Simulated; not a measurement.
Input for the program: R-B3LYP/def2-TZVPPD on CH2F2 (SMILES FCF) with ghost functions, monomers drawn apart or pushed together. Files ending in .json are basis or fitting sets from the Basis Set Exchange.

Input:
```yaml
crystal:
  periodic: [false, false, false]
  atoms:
    - {symbol: F, position_ang: [0.44870579, 0.63094595, 2.96201147]}
    - {symbol: C, position_ang: [0.02116490, -0.48896271, 3.61347523]}
    - {symbol: F, position_ang: [-1.33512200, -0.54849850, 3.52126249]}
    - {symbol: H, position_ang: [0.29907084, -0.40503163, 4.66514921]}
    - {symbol: H, position_ang: [0.44551768, -1.36266133, 3.11753102]}
basis:
  gaussian:
    orbitals: def2-TZVPPD.json
    ghost_atoms:
      - {symbol: Si, position_ang: [-0.08844837, 0.05609210, 0.07425440]}
      - {symbol: H, position_ang: [0.20433039, -1.17421800, 0.84566938]}
      - {symbol: H, position_ang: [-1.31282739, 0.69460376, 0.60054249]}
      - {symbol: H, position_ang: [-0.29472636, -0.31395754, -1.34560938]}
      - {symbol: H, position_ang: [1.05693863, 0.98628997, 0.17453923]}
hamiltonian:
  xc: {name: B3LYP}
scf: {lower_state_search: off}
```

Q: Give the final energy of this run.

A: -239.0987 hartree.
